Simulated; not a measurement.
A made-up structure of C2H3OS (charge -1), singlet:

```tsv
atom	x (Å)	y (Å)	z (Å)
C1	-0.1486	0.6708	0.0045
C2	0.3336	-0.7814	0.0364
O3	1.5016	-0.9871	0.3554
S4	-0.8510	-1.9630	-0.3839
H5	-0.9645	0.8041	0.7191
H6	0.6768	1.3455	0.2518
H7	2.2530	-1.5746	0.5318
```

It is relaxed with PBE-D4/def2-SVPD and then PBE0-D4/def2-TZVPD. Atoms count as bonded within 1.22 times the sum of their covalent radii (H–H: 0.88 Å). The end point is not checked to be a true minimum.

Task: Does its bonding change? (A judgement: the text doesn't fix the answer.)

Result: Computed: No: no bond forms or breaks.

Where it ends: The first stage lowers the energy by 2.51 eV in 11 steps. It ends as C₂H₃OS ([CH2][C]([OH])[S]), total charge -1:
C1  (-0.066, 0.627, 0.293)
C2  (0.366, -0.645, 0.172)
O3  (1.726, -0.859, 0.313)
S4  (-0.548, -2.079, -0.140)
H5  (-1.116, 0.857, 0.193)
H6  (0.639, 1.428, 0.492)
H7  (1.801, -1.814, 0.191)
(Å)

Labels in which every atom is bracketed show which atoms are joined, not bond orders.

For scale, one of the runs: PBE0-D4/def2-TZVPD relaxation, 187 basis functions, launched by `dft run in.yaml --threads 2 --pin off --events-out ev --progress --plain --max-ram 4352MiB`. The run took about 36 s on 2 CPU threads of an Intel Xeon Platinum 8259CL (shared host).
